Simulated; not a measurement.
System: C3H9BO, charge 0, multiplicity 1. 
Structure (B3LYP-D3(BJ)/def2-TZVP minimum search):
```xyz
14

C      1.7105    -0.9616    -0.0297
O      0.9222     0.1514     0.3700
B     -0.3942     0.2818     0.0415
C     -1.1348    -0.8163    -0.8191
C     -1.1212     1.5735     0.5636
H      1.3128    -1.8943     0.3768
H      1.7565    -1.0442    -1.1180
H      2.7167    -0.8077     0.3567
H     -2.1815    -0.5736    -1.0038
H     -1.1018    -1.7949    -0.3275
H     -0.6486    -0.9554    -1.7909
H     -1.9841     1.3027     1.1819
H     -1.5321     2.1455    -0.2755
H     -0.4715     2.2292     1.1442
```


Property: enthalpy of formation at 298 K (from the atomisation energy, B3LYP-D3(BJ)/def2-TZVP harmonic zero-point and thermal terms from the program, and the atoms' enthalpies of formation in the G2/97 table, which holds older values for B and Si; no spin-orbit terms, and no core term in the frozen-core levels), in kcal/mol. Cores are frozen in the correlated levels unless marked. Open shells are spin-unrestricted. Spin-orbit coupling is left out. No relativistic terms. The coupled-cluster limit lacks core correlation, which all-electron functionals hold. CBS(X,Y): correlation extrapolated as X^-3; Hartree-Fock from the larger set.

```tsv
level	program	enthalpy of formation at 298 K (kcal/mol)
HF/6-31G*	unnamed code	227.3
HF/aug-cc-pVDZ	unnamed code	243.2
```

Question: Predict the CCSD(T)/CBS(cc-pVTZ,cc-pVQZ) result.

Answer: -87.9 kcal/mol, so HF/aug-cc-pVDZ differs from it by 331.1 kcal/mol.
